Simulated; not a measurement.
# CHN: interaction energy of a dimer with the counterpoise correction

A script is to give the interaction energy of a dimer with the counterpoise correction; the system is CHN.

Program: an electronic-structure code, driven from Python. Level of theory: r2SCAN+D3(BJ)/def2-SVPD. These are calculated values, not measurements.

## Step 1: The system

Bond lengths: C1–N2 1.138 Å, C1–H3 1.059 Å. Angles: N2–C1–H3 179.9°.

No structure file is read: the coordinates are typed or built in the script.

## Step 2: The script

File dimer.py:

```python
# -*- coding: utf-8 -*-
"""Interaction energy of two CHN molecules, with the counterpoise correction."""

import dft as az

FIRST = [
    ("C", (-0.0057, -0.025, -0.0057)),
    ("N", (0.25, 1.0529, 0.2532)),
    ("H", (-0.2444, -1.0279, -0.2474)),
]
SECOND = [
    ("C", (2.8193, 0.5087, 1.5748)),
    ("N", (2.0376, 0.1141, 2.3011)),
    ("H", (3.5462, 0.8756, 0.898)),
]

def energy(atoms, ghosts=()):
    molecule = az.Crystal.molecule()
    for symbol, xyz in atoms:
        molecule = molecule.atom(symbol, xyz)
    calc = (
        molecule.calculation()
        .basis(gaussian="def2-SVPD")
        .functional("r2scan", dispersion="d3bj")
        .accuracy("medium")
    )
    deck = calc.input()
    if ghosts:
        deck = deck.set(az.key.basis.gaussian.ghost_atoms, [{"symbol": s, "position_ang": list(xyz)} for s, xyz in ghosts])
    return az.Session.from_dict(deck).plan().execute().report["free_energy_ev"]

# monomers in their own basis and in the basis of the dimer
both = energy(FIRST + SECOND)
alone = energy(FIRST) + energy(SECOND)
ghosted = energy(FIRST, SECOND) + energy(SECOND, FIRST)
print(f"dimer {both:.6f} eV")
print(f"interaction, uncorrected   {96.485332 * (both - alone):8.3f} kJ/mol")
print(f"interaction, counterpoise  {96.485332 * (both - ghosted):8.3f} kJ/mol")
print(f"basis-set superposition    {96.485332 * (alone - ghosted):8.3f} kJ/mol")
```

## Step 3: What the engine is handed

The engine receives this input (first run):

```yaml
crystal:
  periodic: [false, false, false]
  atoms:
    - { symbol: C, position_ang: [-0.0057, -0.025, -0.0057] }
    - { symbol: "N", position_ang: [0.25, 1.0529, 0.2532] }
    - { symbol: H, position_ang: [-0.2444, -1.0279, -0.2474] }
    - { symbol: C, position_ang: [2.8193, 0.5087, 1.5748] }
    - { symbol: "N", position_ang: [2.0376, 0.1141, 2.3011] }
    - { symbol: H, position_ang: [3.5462, 0.8756, 0.898] }
accuracy: medium
basis:
  gaussian:
    orbitals: def2-SVPD
hamiltonian:
  xc: r2scan
  dispersion: d3bj
```

## Step 4: The run

The run is started by

```bash
$ python dimer.py
```

The log of the run:

```text
DeckWarning: the engine holds no damping parameters fitted to this dispersion correction and functional, so the run takes those fitted to r2scan beside the three-body term, which d3bj leaves out (hamiltonian.dispersion, under Limitations)
dimer -5077.357778 eV
interaction, uncorrected      3.853 kJ/mol
interaction, counterpoise     6.515 kJ/mol
basis-set superposition       2.662 kJ/mol
```

(Warnings from the package without file and line.)

Wall time 9.4 s (1 thread of Intel Xeon Platinum 8259CL at 2.50GHz (Skylake/Cascade Lake), shared host); peak memory 0.19 GiB.

## Step 5: Inputs of later runs

The engine's inputs for some of the other runs:

Run 2, against run 1:

```diff
@@ -7,3 +6,0 @@
-    - { symbol: C, position_ang: [2.8193, 0.5087, 1.5748] }
-    - { symbol: "N", position_ang: [2.0376, 0.1141, 2.3011] }
-    - { symbol: H, position_ang: [3.5462, 0.8756, 0.898] }
```

Run 3, against run 1:

```diff
@@ -4,3 +3,0 @@
-    - { symbol: C, position_ang: [-0.0057, -0.025, -0.0057] }
-    - { symbol: "N", position_ang: [0.25, 1.0529, 0.2532] }
-    - { symbol: H, position_ang: [-0.2444, -1.0279, -0.2474] }
```

Run 5, against run 1:

```diff
@@ -4,3 +3,0 @@
-    - { symbol: C, position_ang: [-0.0057, -0.025, -0.0057] }
-    - { symbol: "N", position_ang: [0.25, 1.0529, 0.2532] }
-    - { symbol: H, position_ang: [-0.2444, -1.0279, -0.2474] }
@@ -13,0 +11,4 @@
+    ghost_atoms:
+      - { symbol: C, position_ang: [-0.0057, -0.025, -0.0057] }
+      - { symbol: "N", position_ang: [0.25, 1.0529, 0.2532] }
+      - { symbol: H, position_ang: [-0.2444, -1.0279, -0.2474] }
```

Lines on the test bed's own set-up are left out of the output.

A comment line of the script is reworded here; the code is as run.

## Step 6: What each run gave

One row for each of the 5 runs:

```tsv
run	system	ghost atoms	energy (eV)	SCF cycles	CPU time (s)
1	C2H2N2	not set	-5077.3578	17	2.5
2	CHN	not set	-2538.6989	14	0.98
3	CHN	not set	-2538.6988	14	0.88
4	CHN	a list of 3	-2538.7134	13	2.2
5	CHN	a list of 3	-2538.7119	13	1.9
```

Totals carry meaning only in balanced differences at one level of theory.

## Step 7: Summary of results

| quantity | value |
| --- | --- |
| interaction energy, uncorrected | 3.853 kJ/mol |
| interaction energy, counterpoise | 6.515 kJ/mol |
| runs compared | 5 |

What this shows: The pair is unbound at this geometry and level. Uncorrected it is 3.853 kJ/mol, with the counterpoise correction 6.515 kJ/mol; the difference, 2.66 kJ/mol, is the superposition error. The pose is repulsive. Reading the output:
- The dimer is a generated trial pose of unrelaxed monomers, not a minimum, so the figure is no binding energy, and the basis set is small.
- A dispersion term here runs with damping parameters fitted for another variant or functional.
